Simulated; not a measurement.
# C₂H₃Cl₂, SMILES [CH2]C(Cl)Cl: a rigid scan of one bond length

Computed with the DFT code, driven from Python.

Input file `c2h3cl2.xyz`:
```text
7

C     0.94870   -0.08730    0.31690
C    -0.54760    0.10290    0.13090
Cl   -1.08640   -0.68210   -1.37460
Cl   -0.92780    1.83990    0.05990
H     1.50860    0.34110   -0.54160
H     1.19090   -1.16630    0.41850
H    -1.08630   -0.34830    0.99000
```

The cells in order, each with its output:

```python
import dft as az
import numpy as np
```

```python
geometry = az.Crystal.molecule_from_extxyz("c2h3cl2.xyz")
```

```python
symbols = [site.symbol for site in geometry.cartesian_sites]
start = np.array([site.position_ang for site in geometry.cartesian_sites])
axis = (start[3] - start[1]) / np.linalg.norm(start[3] - start[1])
moving = [3]
lengths, energies = [1.566, 1.637, 1.708, 1.78, 1.851, 1.922, 1.993, 2.1], []
for length in lengths:
    xyz = start.copy()
    xyz[moving] += (length - np.linalg.norm(start[3] - start[1])) * axis
    point = az.Crystal.molecule()
    for symbol, place in zip(symbols, xyz):
        point = point.atom(symbol, place.tolist())
    job = (
        point.calculation()
        .basis(gaussian="6-31G*")
        .functional("pbe0", dispersion="d3bj")
        .spin("collinear", total=1)
    )
    report = job.run(threads=1).report
    energies.append(report["free_energy_ev"])
    print(f"r = {length:6.3f} A  E = {energies[-1]:.5f} eV  <S^2> = {abs(report['mean_field']['state']['spin_squared']):.3f}")
```

    r =  1.566 A  E = -27153.84630 eV  <S^2> = 0.754
    r =  1.637 A  E = -27154.28590 eV  <S^2> = 0.754
    r =  1.708 A  E = -27154.50858 eV  <S^2> = 0.754
    r =  1.780 A  E = -27154.57676 eV  <S^2> = 0.754
    r =  1.851 A  E = -27154.53472 eV  <S^2> = 0.754
    r =  1.922 A  E = -27154.41781 eV  <S^2> = 0.754
    r =  1.993 A  E = -27154.25073 eV  <S^2> = 0.754
    r =  2.100 A  E = -27153.94254 eV  <S^2> = 0.754

```python
# quartic fit about the minimum
fit = np.polynomial.Polynomial.fit(lengths, np.array(energies) - min(energies), 4).convert()
roots = [r.real for r in fit.deriv().roots() if abs(r.imag) < 1e-9 and fit.deriv(2)(r.real) > 0]
r_e = min(roots, key=lambda r: abs(r - lengths[int(np.argmin(energies))]))
print(f"minimum of the fit at {r_e:.4f} A, force constant {fit.deriv(2)(r_e):.2f} eV/A^2")
```

    minimum of the fit at 1.7830 A, force constant 21.24 eV/A^2

Total energies depend on the basis set; only differences at equal settings carry meaning. The rest of the molecule is held rigid at a force-field or estimated start geometry, and the basis set is modest; single-reference methods fail as a bond breaks. The species is open-shell (spin multiplicity 2). Hardware and time: 27 s on 1 thread of Arm Neoverse V1, with other jobs on the host, peak memory 0.26 GiB.
